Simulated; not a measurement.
in.yaml

```yaml
crystal:
  periodic: [false, false, false]
  atoms:
    - {symbol: Ga, position_ang: [0.000000, 0.331619, 1.311045]}
    - {symbol: P, position_ang: [0.000000, -1.544997, 0.000000]}
    - {symbol: Ga, position_ang: [0.000000, 0.331619, -1.311045]}
    - {symbol: H, position_ang: [0.000000, 1.598673, 0.000000]}
basis:
  gaussian: {orbitals: 6-31G}
magnetization: {spin_polarized: false, initial_magnetization: 4}
hamiltonian: {xc: hf}
accuracy: high
output: {forces: true, orbitals: {seedname: orbitals}}
```

```sh
$ dft run in.yaml --threads 1 --pin off --events-out ev --progress --plain --max-ram 2393MiB
```

Log:

```
1304 factors; integrals over basis functions are off by at most 6.0e-9 eV
mean field evaluation 1: about -113933.0466 eV, gradient 8.7e0 eV
mean field evaluation 2: about -113933.1528 eV, gradient 8.8e0 eV
mean field evaluation 4: about -113934.0282 eV, gradient 2.0e0 eV
mean field evaluation 8: about -113934.1224 eV, gradient 4.2e-1 eV
mean field evaluation 16: about -113934.1318 eV, gradient 2.4e-3 eV
mean field evaluation 32: about -113934.1318 eV, gradient 3.8e-7 eV
mean field evaluation 64: about -113933.0059 eV, gradient 7.2e0 eV
mean field evaluation 96: about -113933.0266 eV, gradient 1.0e0 eV
mean field evaluation 128: about -113933.2152 eV, gradient 9.3e-1 eV
mean field -113934.16209109 eV, -4187.0032294986 hartree, gradient 2.9e-8 eV, S^2 6.000000; 4 other end points of the search recorded, 0 dependent functions left out
the calculation of the forces begins
reference -113934.16209109 eV, -4187.0032294986 hartree; 41, 37 occupied and 32, 36 virtual orbitals, 1304 factors
WARN: the results are in doubt because the forces break the atoms' symmetry
Total energy: -113934.16209109 eV, -4187.0032294986 hartree
Atom 0 at     0.000000     0.331619     1.311045 Å, force     0.000000     2.113248     2.188222 eV/Å
Atom 1 at     0.000000    -1.544997     0.000000 Å, force    -0.000000    -3.656890    -0.541434 eV/Å
Atom 2 at     0.000000     0.331619    -1.311045 Å, force     0.000000     1.706622    -1.265621 eV/Å
Atom 3 at     0.000000     1.598673     0.000000 Å, force    -0.000000    -0.162981    -0.381167 eV/Å
Dipole moment:    -0.000000     0.317830    -0.469178 e Å
In doubt: the forces break the atoms' symmetry
```

Ran on 1 thread of Arm Neoverse V1, shared host: 12 s wall, 0.26 GiB peak host memory.
